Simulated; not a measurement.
Input file for the program: R-wB97X-V/def2-TZVPPD on C2H6O (SMILES COC) with ghost functions, monomers drawn apart or pushed together. Files ending in .json are basis or fitting sets from the Basis Set Exchange.

Input:
```yaml
crystal:
  periodic: [false, false, false]
  atoms:
    - {symbol: C, position_ang: [-1.15527512, 0.19093752, 3.15958730]}
    - {symbol: O, position_ang: [0.14661309, 0.37882763, 2.58052018]}
    - {symbol: C, position_ang: [1.16128571, -0.40903120, 3.22491760]}
    - {symbol: H, position_ang: [-1.10169396, 0.42283319, 4.22291214]}
    - {symbol: H, position_ang: [-1.48414628, -0.83843924, 3.00325880]}
    - {symbol: H, position_ang: [-1.82263892, 0.87661860, 2.64885996]}
    - {symbol: H, position_ang: [1.17186418, -0.16466100, 4.28674246]}
    - {symbol: H, position_ang: [2.10317485, -0.14123740, 2.75855319]}
    - {symbol: H, position_ang: [0.95652802, -1.47077999, 3.07333785]}
basis:
  gaussian:
    orbitals: def2-TZVPPD.json
    ghost_atoms:
      - {symbol: B, position_ang: [0.14918511, 0.22652032, 1.09459427]}
      - {symbol: H, position_ang: [1.28059298, 0.51303444, 0.80575931]}
      - {symbol: H, position_ang: [-0.68599582, 1.01994754, 0.75031255]}
      - {symbol: H, position_ang: [-0.14383264, -0.93132885, 0.90094488]}
hamiltonian:
  xc: {name: wB97X-V}
scf: {lower_state_search: off}
```

Problem. Give the final energy of this run.

Solution. -155.0369 hartree.

Problem. How many basis functions does it have, and what does it roughly cost on one machine?

Solution. 304 functions; roughly 8 core-seconds.
